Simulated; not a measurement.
**BNH2 (SMILES B[N]) at 6 levels**

We compute a comparison of 6 runs (U-revPBE/STO-3G, U-wB97M-V/STO-3G, UBHLYP/STO-3G, UPBE/STO-3G, USVWN5/STO-3G, UCCSDT/STO-3G) of BNH2. 

The results are computed with an electronic-structure code.

50 further runs of the same task are left out: 50 set aside as unsound or not needed.

**1. Starting point**

The species is BNH2 (4 atoms), meant as a triplet with charge 0. As SMILES, `B[N]`. The H4–B1 distance was set to 2.368 Å, away from the relaxed value. At this shape a bond of the SMILES string is far longer than usual.

Bond lengths: B1–N2 1.312 Å, B1–H3 1.184 Å. Angles: N2–B1–H3 118.7°.

**2. The energy at U-revPBE/STO-3G (run 1)**

in.yaml

```yaml
crystal:
  periodic: [false, false, false]
  atoms:
    - {symbol: B, position_ang: [-0.122392, -0.645914, 0.960501]}
    - {symbol: N, position_ang: [0.955138, -0.844154, 1.682111]}
    - {symbol: H, position_ang: [-1.143562, -1.126484, 1.319031]}
    - {symbol: H, position_ang: [0.050890, 0.659060, -1.008340]}
basis:
  gaussian: {orbitals: STO-3G}
magnetization: {spin_polarized: true, initial_magnetization: 2}
hamiltonian: {xc: {name: revPBE}}
accuracy: high
```

Command:

```
$ dft run in.yaml --threads 1 --pin off --max-ram 2610MiB --events-out events.jsonl --progress --plain --runs-dir runs
```

Standard output:

```text
Warning: RAYON_NUM_THREADS=1 ignored (pool sized by the plan → 1); use --threads N
Functional definition: revPBE
  name "revPBE"
  parameter kappa = 1.245
  parameter beta = 0.06672455060314922
  exchange = pbe_x(kappa = kappa, mu = beta*pi^2/3)
  correlation = pbe_c(beta = beta)
187 factors; integrals over basis functions are off by at most 1.3e-8 eV
mean field evaluation 1: about -2160.8665 eV, gradient 1.7e1 eV
mean field evaluation 2: about -2124.9508 eV, gradient 7.2e1 eV
mean field evaluation 4: about -2162.9417 eV, gradient 1.0e0 eV
mean field evaluation 8: about -2162.9025 eV, gradient 3.0e-2 eV
mean field evaluation 16: about -2162.9025 eV, gradient 4.0e-5 eV
mean field evaluation 32: about -2162.4468 eV, gradient 1.2e-1 eV
mean field -2162.90253567 eV, -79.4852021181 hartree, gradient 1.8e-8 eV, S^2 2.007346; 4 other end points of the search recorded, 0 dependent functions left out
reference -2162.90253776 eV, -79.4852021948 hartree; 8, 6 occupied and 4, 6 virtual orbitals, 187 factors
Total energy: -2162.90253776 eV, -79.4852021948 hartree
```

Run time: 1.4 s. Hardware: 1 thread of Arm Neoverse V1, shared host; peak memory 0.1 GiB.

**3. The energy at U-wB97M-V/STO-3G (run 2)**

input.yaml

```yaml
crystal:
  periodic: [false, false, false]
  atoms:
    - symbol: B
      position_ang: [-0.122392, -0.645914, 0.960501]
    - symbol: "N"
      position_ang: [0.955138, -0.844154, 1.682111]
    - symbol: H
      position_ang: [-1.143562, -1.126484, 1.319031]
    - symbol: H
      position_ang: [0.050890, 0.659060, -1.008340]
basis:
  gaussian:
    orbitals: STO-3G
magnetization:
  spin_polarized: true
  initial_magnetization: 2
hamiltonian:
  xc: {name: wB97M-V}
accuracy: high
```

Command:

```
$ dft run input.yaml --threads 1 --pin off --max-ram 2610MiB --events-out events.jsonl --progress --plain --runs-dir runs
```

Standard output:

```text
Warning: RAYON_NUM_THREADS=1 ignored (pool sized by the plan → 1); use --threads N
Functional definition: wB97M-V
  name "wB97M-V"
  parameter omega = 0.3/bohr
  parameter cx = 0.15
  parameter cx01 = 1.007
  parameter cx10 = 0.259
  parameter css00 = 0.443
  parameter css04 = -1.437
  parameter css10 = -4.535
  parameter css20 = -3.390
  parameter css43 = 4.278
  parameter cos00 = 1.000
  parameter cos10 = 1.358
  parameter cos20 = 2.924
  parameter cos21 = -8.812
  parameter cos60 = -1.390
  parameter cos61 = 9.142
  parameter b = 6.0
  parameter c = 0.01
  gx(w, u) = 1 - cx + cx01*u + cx10*w
  gss(w, u) = css00 + css04*u^4 + css10*w + css20*w^2 + css43*w^4*u^3
  gos(w, u) = cos00 + cos10*w + (cos20 + cos21*u)*w^2 + (cos60 + cos61*u)*w^6
  exchange = spin_sum(e_x_unif_sr(omega)*gx(b97_w, b97_u_x)) + cx*exact_x_sr(omega) + exact_x_lr(omega)
  correlation = spin_sum(e_c_pw_mod_same_spin*gss(b97_w, b97_u_same))
      + integral(e_c_pw_mod_opposite_spin*gos(b97_w_opposite, b97_u_opposite)) + vv10(b, c)
187 factors; integrals over basis functions are off by at most 1.3e-8 eV
115 factors; integrals over basis functions are off by at most 7.8e-10 eV
mean field evaluation 1: about -2159.5021 eV, gradient 1.9e1 eV
mean field evaluation 2: about -2155.4076 eV, gradient 3.6e1 eV
mean field evaluation 4: about -2162.3663 eV, gradient 5.2e-1 eV
mean field evaluation 8: about -2162.3413 eV, gradient 9.4e-2 eV
mean field evaluation 16: about -2162.3429 eV, gradient 6.2e-3 eV
mean field evaluation 32: about -2162.3430 eV, gradient 3.7e-7 eV
mean field -2162.34296790 eV, -79.4646383815 hartree, gradient 8.5e-8 eV, S^2 2.006096; 4 other end points of the search recorded, 0 dependent functions left out
reference -2162.34296995 eV, -79.4646384570 hartree; 8, 6 occupied and 4, 6 virtual orbitals, 187 factors
Total energy: -2162.34296995 eV, -79.4646384570 hartree
```

Wall time 20 s (1 thread of Arm Neoverse V1, shared host); peak memory 0.35 GiB.

Runs 3 to 5 aren't shown in full; the table further down has their settings and results.

**4. The energy at UCCSDT/STO-3G (run 6)**

molecule.yaml

```yaml
crystal:
  periodic: [false, false, false]
  atoms:
    - {symbol: B, position_ang: [-0.122392, -0.645914, 0.960501]}
    - {symbol: "N", position_ang: [0.955138, -0.844154, 1.682111]}
    - {symbol: H, position_ang: [-1.143562, -1.126484, 1.319031]}
    - {symbol: H, position_ang: [0.050890, 0.659060, -1.008340]}
basis:
  gaussian: {orbitals: STO-3G}
magnetization: {spin_polarized: true, initial_magnetization: 2}
correlation: {method: ccsdt, frozen_orbitals: {B: 1, H: 0, "N": 1}}
accuracy: high
scf: {omitted_lower_state_checks: [cluster_reference, increment]}
```

Command:

```
$ dft run molecule.yaml --threads 1 --pin off --max-ram 2610MiB --events-out events.jsonl --progress --plain --runs-dir runs
```

Standard output:

```text
Warning: RAYON_NUM_THREADS=1 ignored (pool sized by the plan → 1); use --threads N
[... 16 lines left out ...]
2 core orbitals not correlated: weight in the atoms' cores, before any rotation towards them, 1.000 or more for the frozen orbitals, at most 0.000 for the correlated occupied ones
[... 73 lines left out ...]
Total energy: -2153.42406329 eV, -79.1368746828 hartree
Checks for a lower state left out: cluster_reference, increment
```

Wall time 0.74 s (1 thread of Arm Neoverse V1, shared host).

**5. Overview of the runs**

```csv
run,level,frozen core orbitals,energy (Eh),⟨S²⟩,wall time
1,U-revPBE/STO-3G,–,-79.485202,2.007,1.4 s
2,U-wB97M-V/STO-3G,–,-79.464638,2.006,20 s
3,UBHLYP/STO-3G,–,-79.437328,2.014,2.5 s
4,UPBE/STO-3G,–,-79.385812,2.007,1.2 s
5,USVWN5/STO-3G,–,-78.716802,2.011,0.72 s
6,UCCSDT/STO-3G,2,-79.136875,2.578,0.74 s
```

**6. What came out**

```
                                          quantity         value
                               run 6: total energy  -79.13687 Eh
run 6: correlation energy (2 core orbitals frozen)     -95.9 mEh
          run 6: ⟨S²⟩ of the reference determinant         2.578
                              run 6: T1 diagnostic         0.084
```

**Reading.** Totals of different functionals can't be ranked against each other. In runs 1, 2, 3, 4, 5, 6 the basis is minimal, so the values are rough. Spin contamination of the reference: run 6 ⟨S²⟩ = 2.58. All runs together took 27 s, the longest 20 s.
